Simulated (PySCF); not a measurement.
# NH3: NMR shifts at several levels of theory, part 2 of 2

PySCF 2.14.0. Atoms count from 0. The steps go on from the part before.

### 8 Nuclear shieldings: BP86/STO-3G

Job settings and geometry (Å):

```
{"job": {"kind": "nmr", "xc": "BP86", "basis": "STO-3G", "pop": false}, "charge": 0, "multiplicity": 1}
N      0.005567     0.002694     0.269341
H      0.924501    -0.196064    -0.106804
H     -0.630350    -0.700539    -0.086466
H     -0.289484     0.898682    -0.098925
```

Level: GIAO BP86/STO-3G NMR shielding, non-relativistic, gas phase.

Standard output:

```text
coarse grid: 2928 points
cycle   1  E = -55.7448120199  dE =  1.734e-02  |g| = 3.673e-01  |ddm| = 2.056e+00
cycle   2  E = -55.7465688981  dE = -1.757e-03  |g| = 3.670e-01  |ddm| = 8.975e-01
cycle   3  E = -55.7873140408  dE = -4.075e-02  |g| = 6.248e-03  |ddm| = 4.676e-01
cycle   4  E = -55.7873361933  dE = -2.215e-05  |g| = 1.006e-04  |ddm| = 2.086e-02
cycle   5  E = -55.7873361969  dE = -3.579e-09  |g| = 9.122e-06  |ddm| = 1.602e-04
final grid: 27112 points
cycle   6  E = -55.7833079126  dE = -1.595e-06  |g| = 2.595e-03  |ddm| = 8.340e-03
cycle   7  E = -55.7833077815  dE =  1.310e-07  |g| = 2.632e-03  |ddm| = 6.520e-03
cycle   8  E = -55.7833099045  dE = -2.123e-06  |g| = 6.662e-06  |ddm| = 3.310e-03
cycle   9  E = -55.7833099045  dE = -2.338e-11  |g| = 8.149e-07  |ddm| = 2.007e-05
converged SCF energy = -55.7833099045

GIAO shielding tensors (ppm)
atom      isotropic    diamagn.    paramagn.     s11        s22        s33       span
  0 N      289.898     309.109     -19.212    278.192    295.734    295.767     17.574
  1 H       33.056      30.444       2.612     26.938     29.946     42.284     15.346
  2 H       33.054      30.442       2.613     26.938     29.945     42.280     15.341
  3 H       33.055      30.442       2.613     26.939     29.945     42.281     15.342
```

It took 0.2 s on 1 thread, shared host.

This run: δ N0 0.0, H1 -0.06 ppm (means over like atoms).

### 9 Shielding tensors: OPBE/STO-3G

Job settings and geometry (Å):

```
{"job": {"kind": "nmr", "xc": "OPBE", "basis": "STO-3G", "pop": false}, "charge": 0, "multiplicity": 1}
N      0.005567     0.002694     0.269341
H      0.924501    -0.196064    -0.106804
H     -0.630350    -0.700539    -0.086466
H     -0.289484     0.898682    -0.098925
```

Method: GIAO OPBE/STO-3G NMR shielding, non-relativistic, gas phase.

Standard output:

```text
coarse grid: 2928 points
cycle   1  E = -55.7576880854  dE =  1.159e-02  |g| = 3.679e-01  |ddm| = 2.050e+00
cycle   2  E = -55.7588243578  dE = -1.136e-03  |g| = 3.697e-01  |ddm| = 8.938e-01
cycle   3  E = -55.7997627804  dE = -4.094e-02  |g| = 6.084e-03  |ddm| = 4.667e-01
cycle   4  E = -55.7997837964  dE = -2.102e-05  |g| = 1.318e-04  |ddm| = 2.032e-02
cycle   5  E = -55.7997838023  dE = -5.817e-09  |g| = 1.035e-05  |ddm| = 2.105e-04
final grid: 27112 points
cycle   6  E = -55.7888349720  dE = -7.776e-06  |g| = 3.102e-03  |ddm| = 1.513e-02
cycle   7  E = -55.7888349381  dE =  3.383e-08  |g| = 3.113e-03  |ddm| = 7.672e-03
cycle   8  E = -55.7888378426  dE = -2.904e-06  |g| = 1.098e-05  |ddm| = 3.895e-03
cycle   9  E = -55.7888378427  dE = -6.257e-11  |g| = 6.900e-07  |ddm| = 3.421e-05
converged SCF energy = -55.7888378427

GIAO shielding tensors (ppm)
atom      isotropic    diamagn.    paramagn.     s11        s22        s33       span
  0 N      291.024     309.146     -18.122    278.548    297.246    297.279     18.731
  1 H       32.977      30.333       2.644     26.862     29.773     42.296     15.433
  2 H       32.975      30.331       2.644     26.863     29.771     42.291     15.429
  3 H       32.976      30.332       2.644     26.863     29.772     42.293     15.429
```

Wall time 0.2 s (1 thread, shared host).

Key values: δ N0 0.0, H1 -0.08 ppm (means over like atoms).

### 10 NMR shieldings: KT2/STO-3G

Job settings and geometry (Å):

```
{"job": {"kind": "nmr", "xc": "KT2", "basis": "STO-3G", "pop": false}, "charge": 0, "multiplicity": 1}
N      0.005567     0.002694     0.269341
H      0.924501    -0.196064    -0.106804
H     -0.630350    -0.700539    -0.086466
H     -0.289484     0.898682    -0.098925
```

Method: GIAO KT2/STO-3G NMR shielding, non-relativistic, gas phase.

Standard output:

```text
coarse grid: 2928 points
cycle   1  E = -56.6071092362  dE =  1.465e-02  |g| = 3.396e-01  |ddm| = 2.044e+00
cycle   2  E = -56.6134513693  dE = -6.342e-03  |g| = 3.160e-01  |ddm| = 8.257e-01
cycle   3  E = -56.6445138581  dE = -3.106e-02  |g| = 5.262e-03  |ddm| = 4.194e-01
cycle   4  E = -56.6445278564  dE = -1.400e-05  |g| = 5.512e-05  |ddm| = 1.544e-02
cycle   5  E = -56.6445278575  dE = -1.073e-09  |g| = 6.733e-06  |ddm| = 1.115e-04
final grid: 27112 points
cycle   6  E = -56.6378997451  dE = -1.379e-05  |g| = 5.588e-03  |ddm| = 2.410e-02
cycle   7  E = -56.6379007081  dE = -9.630e-07  |g| = 5.308e-03  |ddm| = 1.420e-02
cycle   8  E = -56.6379094597  dE = -8.752e-06  |g| = 4.660e-06  |ddm| = 6.926e-03
cycle   9  E = -56.6379094597  dE = -1.030e-11  |g| = 1.256e-06  |ddm| = 1.360e-05
converged SCF energy = -56.6379094597

GIAO shielding tensors (ppm)
atom      isotropic    diamagn.    paramagn.     s11        s22        s33       span
  0 N      288.879     308.647     -19.768    278.116    294.245    294.276     16.161
  1 H       33.049      30.380       2.668     26.955     29.982     42.209     15.255
  2 H       33.047      30.378       2.669     26.955     29.980     42.205     15.250
  3 H       33.047      30.378       2.669     26.955     29.981     42.206     15.251
```

It took 0.2 s on 1 thread, shared host.

This run: δ N0 0.0, H1 -0.02 ppm (means over like atoms).

### 11 Shielding tensors: KT3/STO-3G

Job settings and geometry (Å):

```
{"job": {"kind": "nmr", "xc": "KT3", "basis": "STO-3G", "pop": false}, "charge": 0, "multiplicity": 1}
N      0.005567     0.002694     0.269341
H      0.924501    -0.196064    -0.106804
H     -0.630350    -0.700539    -0.086466
H     -0.289484     0.898682    -0.098925
```

With the program's defaults for keys left out, this is: GIAO KT3/STO-3G NMR shielding, non-relativistic, gas phase.

Standard output:

```text
coarse grid: 2928 points
cycle   1  E = -56.5723620734  dE =  1.365e-02  |g| = 3.455e-01  |ddm| = 2.043e+00
cycle   2  E = -56.5779475511  dE = -5.585e-03  |g| = 3.257e-01  |ddm| = 8.423e-01
cycle   3  E = -56.6108372970  dE = -3.289e-02  |g| = 5.429e-03  |ddm| = 4.306e-01
cycle   4  E = -56.6108524178  dE = -1.512e-05  |g| = 6.480e-05  |ddm| = 1.631e-02
cycle   5  E = -56.6108524193  dE = -1.494e-09  |g| = 9.033e-06  |ddm| = 1.380e-04
final grid: 27112 points
cycle   6  E = -56.6034529425  dE = -1.151e-05  |g| = 2.359e-03  |ddm| = 1.888e-02
cycle   7  E = -56.6034530974  dE = -1.549e-07  |g| = 2.255e-03  |ddm| = 6.030e-03
cycle   8  E = -56.6034546736  dE = -1.576e-06  |g| = 4.095e-06  |ddm| = 2.936e-03
cycle   9  E = -56.6034546736  dE = -7.930e-12  |g| = 1.038e-06  |ddm| = 1.193e-05
converged SCF energy = -56.6034546736

GIAO shielding tensors (ppm)
atom      isotropic    diamagn.    paramagn.     s11        s22        s33       span
  0 N      287.430     308.675     -21.245    276.699    292.780    292.811     16.113
  1 H       33.037      30.356       2.681     26.973     30.011     42.126     15.153
  2 H       33.035      30.353       2.681     26.974     30.009     42.122     15.148
  3 H       33.035      30.354       2.681     26.974     30.009     42.123     15.149
```

It took 0.2 s on 1 thread, shared host.

In short: δ N0 0.0, H1 0.03 ppm (means over like atoms).

### 12 NMR shieldings: B97-D/STO-3G

Job settings and geometry (Å):

```
{"job": {"kind": "nmr", "xc": "B97-D", "basis": "STO-3G", "pop": false}, "charge": 0, "multiplicity": 1}
N      0.005567     0.002694     0.269341
H      0.924501    -0.196064    -0.106804
H     -0.630350    -0.700539    -0.086466
H     -0.289484     0.898682    -0.098925
```

Method: GIAO B97-D/STO-3G NMR shielding, non-relativistic, gas phase.

Standard output:

```text
coarse grid: 2928 points
cycle   1  E = -55.7357845840  dE =  1.474e-02  |g| = 3.580e-01  |ddm| = 2.054e+00
cycle   2  E = -55.7387624725  dE = -2.978e-03  |g| = 3.519e-01  |ddm| = 8.728e-01
cycle   3  E = -55.7764059253  dE = -3.764e-02  |g| = 5.784e-03  |ddm| = 4.512e-01
cycle   4  E = -55.7764247826  dE = -1.886e-05  |g| = 1.103e-04  |ddm| = 1.891e-02
cycle   5  E = -55.7764247865  dE = -3.821e-09  |g| = 6.849e-06  |ddm| = 1.519e-04
final grid: 27112 points
cycle   6  E = -55.7652255115  dE = -4.488e-06  |g| = 2.603e-03  |ddm| = 1.249e-02
cycle   7  E = -55.7652255388  dE = -2.735e-08  |g| = 2.590e-03  |ddm| = 6.624e-03
cycle   8  E = -55.7652275776  dE = -2.039e-06  |g| = 5.237e-06  |ddm| = 3.291e-03
cycle   9  E = -55.7652275776  dE = -1.234e-11  |g| = 1.271e-06  |ddm| = 1.406e-05
converged SCF energy = -55.7652275776

GIAO shielding tensors (ppm)
atom      isotropic    diamagn.    paramagn.     s11        s22        s33       span
  0 N      288.316     308.933     -20.617    276.972    293.971    294.003     17.031
  1 H       33.081      30.450       2.631     26.995     30.036     42.213     15.219
  2 H       33.079      30.448       2.631     26.995     30.034     42.209     15.214
  3 H       33.080      30.448       2.632     26.996     30.034     42.210     15.214
```

It took 0.2 s on 1 thread, shared host.

Key values: δ N0 0.0, H1 0.03 ppm (means over like atoms).

### 13 Shielding tensors: B3LYP/STO-3G

Job settings and geometry (Å):

```
{"job": {"kind": "nmr", "xc": "B3LYP", "basis": "STO-3G", "pop": false}, "charge": 0, "multiplicity": 1}
N      0.005567     0.002694     0.269341
H      0.924501    -0.196064    -0.106804
H     -0.630350    -0.700539    -0.086466
H     -0.289484     0.898682    -0.098925
```

With the program's defaults for keys left out, this is: GIAO B3LYP/STO-3G NMR shielding, non-relativistic, gas phase.

Standard output:

```text
coarse grid: 2928 points
cycle   1  E = -55.7510852386  dE = -7.125e-03  |g| = 3.342e-01  |ddm| = 2.061e+00
cycle   2  E = -55.7683210452  dE = -1.724e-02  |g| = 2.477e-01  |ddm| = 7.197e-01
cycle   3  E = -55.7870150773  dE = -1.869e-02  |g| = 2.743e-03  |ddm| = 3.147e-01
cycle   4  E = -55.7870171276  dE = -2.050e-06  |g| = 1.293e-04  |ddm| = 3.461e-03
final grid: 27112 points
cycle   5  E = -55.7854602645  dE = -1.368e-06  |g| = 2.079e-03  |ddm| = 6.280e-03
cycle   6  E = -55.7854608451  dE = -5.806e-07  |g| = 1.575e-03  |ddm| = 4.651e-03
cycle   7  E = -55.7854615965  dE = -7.514e-07  |g| = 7.481e-06  |ddm| = 1.958e-03
cycle   8  E = -55.7854615965  dE = -2.612e-11  |g| = 3.253e-07  |ddm| = 2.367e-05
converged SCF energy = -55.7854615965

GIAO shielding tensors (ppm)
atom      isotropic    diamagn.    paramagn.     s11        s22        s33       span
  0 N      293.250     309.218     -15.968    281.295    299.212    299.245     17.950
  1 H       33.048      30.473       2.575     26.856     29.830     42.459     15.604
  2 H       33.047      30.471       2.575     26.856     29.828     42.455     15.599
  3 H       33.047      30.471       2.576     26.856     29.829     42.456     15.600
```

Wall time 0.1 s (1 thread, shared host).

Key values: δ N0 0.0, H1 0.08 ppm (means over like atoms).

### 14 Side by side: NMR shifts

Isotropic shieldings (ppm), means over like atoms, with basis size and wall time:

| run | H1 | N0 | functions | time |
| --- | --- | --- | --- | --- |
| X3LYP/pcSseg-1 | 31.80 | 266.7 | 32 | 0.5 s |
| PW91/pcSseg-1 | 31.86 | 266.9 | 32 | 0.5 s |
| HF/STO-3G | 33.15 | 308.7 | 8 | 0.1 s |
| LDA/STO-3G | 32.82 | 296.2 | 8 | 0.1 s |
| PBE/STO-3G | 33.03 | 290.7 | 8 | 0.1 s |
| BLYP/STO-3G | 33.11 | 288.0 | 8 | 0.1 s |
| BP86/STO-3G | 33.06 | 289.9 | 8 | 0.2 s |
| OPBE/STO-3G | 32.98 | 291.0 | 8 | 0.2 s |
| KT2/STO-3G | 33.05 | 288.9 | 8 | 0.2 s |
| KT3/STO-3G | 33.04 | 287.4 | 8 | 0.2 s |
| B97-D/STO-3G | 33.08 | 288.3 | 8 | 0.2 s |
| B3LYP/STO-3G | 33.05 | 293.3 | 8 | 0.1 s |

### 15 Outcome

This closing draws on all 2 parts.

| quantity | value |
| --- | --- |
| shieldings of H, N (X3LYP/pcSseg-1, a mean where the table joins atoms) | H1 31.8, N0 266.7 ppm |
| range of the shielding of N0 | 266.7 to 308.7 ppm |
| property runs in this session | 12, of which 0 failed and 10 gave unsound results |

In words: Single values in the summary come from the first run of each kind that ended normally (X3LYP/pcSseg-1), which need not be the best level. At X3LYP/pcSseg-1: Shielding is most anisotropic at N0 (span 63 ppm, paramagnetic term -44 ppm). In ppm, N0 moves most: its shielding spreads over 41.9 ppm, from 266.7 (X3LYP/pcSseg-1) to 308.7 (HF/STO-3G). A minimal basis is unusable for shieldings, so that end is no result.
